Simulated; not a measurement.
Input (PBE/def2-TZVPD):

Input:
```yaml
crystal:
  periodic: [false, false, false]
  atoms:
    - {symbol: C, position_ang: [-0.62771000, 0.13746760, -0.11720572]}
    - {symbol: C, position_ang: [0.57033210, -0.02366363, 0.31751486]}
    - {symbol: H, position_ang: [-1.11372761, -0.16846940, -1.06751401]}
    - {symbol: H, position_ang: [1.45799498, -0.51435441, -0.13434084]}
basis:
  gaussian:
    orbitals: def2-TZVPD
hamiltonian:
  xc: {name: PBE}
total_charge: -1
magnetization: {spin_polarized: true, initial_magnetization: 1}
output: {forces: true}
```

End of the output:

```
mean field evaluation 1: about -2098.8279 eV, gradient 1.8e1 eV
mean field evaluation 2: about -2088.3910 eV, gradient 4.0e1 eV
mean field evaluation 4: about -2100.6667 eV, gradient 1.3e0 eV
mean field evaluation 8: about -2100.6640 eV, gradient 3.0e-2 eV
mean field evaluation 16: about -2098.3958 eV, gradient 9.2e0 eV
mean field evaluation 32: about -2100.1583 eV, gradient 2.0e0 eV
mean field -2100.66403553 eV, -77.1979794245 hartree, gradient 3.5e-5 eV, S^2 0.753910; 4 other end points of the search recorded, 0 dependent functions left out
the calculation of the forces begins
reference -2100.66407316 eV, -77.1979808074 hartree; 8, 7 occupied and 84, 85 virtual orbitals, 450 factors
Total energy: -2100.66407316 eV, -77.1979808074 hartree
Atom 0 at    -0.627710     0.137468    -0.117206 Å, force    -0.325700     0.122625     0.046110 eV/Å
Atom 1 at     0.570332    -0.023664     0.317515 Å, force     0.240439     0.046482     0.251539 eV/Å
Atom 2 at    -1.113728    -0.168469    -1.067514 Å, force    -0.150571    -0.058569    -0.218929 eV/Å
Atom 3 at     1.457995    -0.514354    -0.134341 Å, force     0.235831    -0.110538    -0.078720 eV/Å
Dipole moment:     0.096309    -0.191020    -0.336220 e Å
```
